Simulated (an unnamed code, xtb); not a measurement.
**Isomers of C3H6Cl2 in order of energy**

4 gas-phase structures of C3H6Cl2, found in a search over its isomers (lower ones may exist). Each was relaxed with GFN2-xTB; where two conformers were screened, the lower at r2SCAN-D4/def2-SVP is listed:

A. `CC(C)(Cl)Cl`, a singlet
B. `CCC(Cl)Cl`, a singlet
C. `C[C@H](Cl)CCl`, a singlet
D. `ClCCCCl`, a singlet

**Question.** Which do you expect lowest at r2SCAN-D4/def2-SVP, and how would the others follow?

**Answer.** Calculated order at r2SCAN-D4/def2-SVP: A (0.000), C (0.055), D (0.127), B (0.171) eV.

Energies above the lowest of each column, in eV; the last columns are at PBE-D3(BJ)/def2-SVP geometries:

| structure | GFN2-xTB | HF/STO-3G | r2SCAN-D4/def2-SVP | PBE-D3(BJ)/def2-SVP | CCSD(T)/def2-SVP + ΔMP2/def2-TZVPP |
| --- | --- | --- | --- | --- | --- |
| A | 0.000 | 0.071 | 0.000 | 0.000 | 0.000 |
| C | 0.183 | 0.004 | 0.055 | 0.042 | 0.010 |
| D | 0.274 | 0.000 | 0.127 | 0.099 | 0.082 |
| B | 0.250 | 0.188 | 0.171 | 0.123 | 0.162 |

CCSD(T)/def2-SVP + ΔMP2/def2-TZVPP puts A lowest, with C within 1 kcal/mol; HF/STO-3G picks D. Flexible structures stand in one conformer each, not always the lowest. ΔMP2 is the change of the MP2 energy from the smaller to the larger basis.

Over these structures GFN2-xTB departs from r2SCAN-D4/def2-SVP by 0.049 eV on average once a common shift is removed. The r2SCAN-D4/def2-SVP energy: about 2.2 s on a shared host (unnamed code).

Hardware used for the timed run behind this: 2 threads of Arm Neoverse V2. The machine was shared with other jobs. The unnamed code was a development build.
